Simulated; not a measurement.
**Which is lower?**

Two isomers of C$_{2}$H$_{3}$F$_{2}$ (charge +1), closed shell, relaxed at PBE0-D4/def2-TZVP (vibrations not checked).

A:

| atom | x (Å) | y (Å) | z (Å) |
| --- | --- | --- | --- |
| C1 | -0.2933 | 0.2549 | 0.0784 |
| C2 | 0.5384 | -0.9161 | 0.0066 |
| F3 | 1.7835 | -0.8649 | 0.0269 |
| F4 | 0.0757 | -2.0721 | -0.0502 |
| H5 | 0.2344 | 1.1321 | -0.2990 |
| H6 | -0.4812 | 0.4156 | 1.1583 |
| H7 | -1.2595 | 0.0745 | -0.3964 |

B:

F1  (-1.359, 0.483, -1.064)
C2  (-0.332, 0.636, -0.383)
C3  (0.275, -0.474, 0.304)
F4  (-0.351, -1.632, 0.140)
H5  (0.073, 1.654, -0.340)
H6  (1.338, -0.500, -0.030)
H7  (0.357, -0.168, 1.373)
(Å)

Basis: def2-TZVPP; cores frozen in the correlated methods. B3LYP uses VWN-RPA correlation.

(1) Which structure is lower at CCSD(T), and by how much? (An estimate is asked for; the value comes from the calculation.)

No T1 diagnostic of these runs exceeds 0.017.

Results:

(1) The calculation gives: A, by 1.282 eV (electronic energy, against the other). By their contacts, A is C₂H₃F₂ ([CH3][C]([F])[F]), total charge +1 and B is C₂H₃F₂ ([F][CH][CH2][F]), total charge +1.

All methods give the same order:

| method | E(B) − E(A) (eV) |
| --- | --- |
| PBE-D4 | 1.240 |
| r2SCAN-D4 | 1.315 |
| PBE0-D4 | 1.279 |
| B3LYP-D4 | 1.200 |
| wB97M-V | 1.280 |
| HF | 1.192 |
| MP2 | 1.357 |
| CCSD | 1.262 |
| CCSD(T) | 1.282 |

Labels in which every atom is bracketed show which atoms are joined, not bond orders.

Time and hardware: 12 timed runs behind this (inputs of 7 atoms) needed 1.3 to 43 s of wall time each (median 2.5 s), on 2 threads of Arm Neoverse V1. Among them: PBE-D4/def2-TZVPP (2 runs), 1.3 to 1.4 s each; B3LYP-D4/def2-TZVPP (2 runs), 1.8 to 2 s each; r2SCAN-D4/def2-TZVPP (2 runs), 2.9 to 3.3 s each; CCSD(T)/def2-TZVPP (2 runs), 37 to 43 s each. This isn't a like-for-like benchmark. The hosts were shared with other jobs. The program was a development build.
